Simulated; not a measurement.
Input (BLYP/def2-TZVPD):

Input:
```yaml
crystal:
  periodic: [false, false, false]
  atoms:
    - {symbol: C, position_ang: [-0.03415619, 1.19399997, -0.12080902]}
    - {symbol: S, position_ang: [-0.02347166, -0.61225806, 0.14914978]}
    - {symbol: H, position_ang: [1.25486952, -0.89535581, -0.19243828]}
    - {symbol: H, position_ang: [-1.07686297, 1.49906130, -0.05446919]}
    - {symbol: H, position_ang: [0.53441517, 1.62178100, 0.70286010]}
    - {symbol: H, position_ang: [0.40044527, 1.43812083, -1.08501611]}
    - {symbol: H, position_ang: [-0.53238339, -1.03147827, -1.03247883]}
basis:
  gaussian:
    orbitals: def2-TZVPD
hamiltonian:
  xc: {name: BLYP}
total_charge: 1
output: {forces: true}
```

End of the output:

```
mean field evaluation 4: about -11945.7953 eV, gradient 7.1e0 eV
mean field evaluation 8: about -11945.8939 eV, gradient 3.5e-1 eV
mean field evaluation 16: about -11945.8941 eV, gradient 3.2e-5 eV
mean field -11945.89410720 eV, -439.0035112216 hartree, gradient 3.2e-5 eV, S^2 0.000000; 0 other end points of the search recorded, 0 dependent functions left out
the calculation of the forces begins
reference -11945.89438560 eV, -439.0035214528 hartree; 13, 13 occupied and 115, 115 virtual orbitals, 722 factors
Total energy: -11945.89438560 eV, -439.0035214528 hartree
Atom 0 at    -0.034156     1.194000    -0.120809 Å, force     0.014494     0.114704    -0.049423 eV/Å
Atom 1 at    -0.023472    -0.612258     0.149150 Å, force    -0.171391    -0.193098     0.395939 eV/Å
Atom 2 at     1.254870    -0.895356    -0.192438 Å, force     0.238548    -0.064743    -0.095801 eV/Å
Atom 3 at    -1.076863     1.499061    -0.054469 Å, force    -0.208098     0.069255     0.015073 eV/Å
Atom 4 at     0.534415     1.621781     0.702860 Å, force     0.111028     0.093561     0.165068 eV/Å
Atom 5 at     0.400445     1.438121    -1.085016 Å, force     0.084341     0.068481    -0.190538 eV/Å
Atom 6 at    -0.532383    -1.031478    -1.032479 Å, force    -0.068922    -0.088160    -0.240317 eV/Å
Dipole moment:     0.105662    -0.042897    -0.217852 e Å
```
